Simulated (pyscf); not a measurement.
O=Ru(=O)(=O)=O + H₂ → O=Ru(=O)(OH)–OH [singlet], a (3+2) addition of H₂ to two oxo ligands (singlet surface; H–H broken, H–O, H–O formed). PySCF, gas phase, ωB97X-D3(BJ)/def2-SVP geometries. Energies in kJ/mol from the separated reactants.

Small-basis levels: PySCF, no dispersion term, spherical d functions. 

**Question.** Quick HF/6-31G*+LANL2DZ single points give ΔE‡ = 48.6 kJ/mol and ΔE = -642.0 kJ/mol. What does ωB97M-D3(BJ)/def2-TZVP give, and how far is the quick result from it?

**Answer.** ωB97M-D3(BJ)/def2-TZVP gives ΔE‡ = 52.9 kJ/mol and ΔE = -311.7 kJ/mol. HF/6-31G*+LANL2DZ lies 4.3 kJ/mol under it in the barrier and 330.3 kJ/mol under it in the reaction energy, so on this step it does not hold to within 12.6 kJ/mol. ωB97M-D3(BJ)/def2-TZVP has limits of its own. On the product side the descent ends in a point that may be a rotor saddle (no frequency run), 15.7 kJ/mol over the lowest minimum found and 339.3 kJ/mol under the saddle at ωB97X-D3(BJ)/def2-TZVP. The product is d² Ru(VI), whose triplet may lie lower; the reaction energies here are for the singlet. One saddle was located; it need not be the lowest between these sides. In the def2 sets elements past Kr carry core potentials, without spin-orbit coupling.
